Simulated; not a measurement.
Input:

Input:
```yaml
crystal:
  periodic: [false, false, false]
  atoms:
    - {symbol: F, position_ang: [0.03967058, -0.03365461, 0.69321519]}
    - {symbol: F, position_ang: [-0.00759319, 0.01008322, -0.73090057]}
basis:
  gaussian:
    orbitals: def2-TZVP
hamiltonian:
  xc: b3lyp
  dispersion: d3bj
relax: {f_tol: 0.002, max_steps: 150}
```

Problem. Predict the final energy.

Solution. -199.59981 Eh (B3LYP-D3(BJ)/def2-TZVP). The basis has 62 functions.
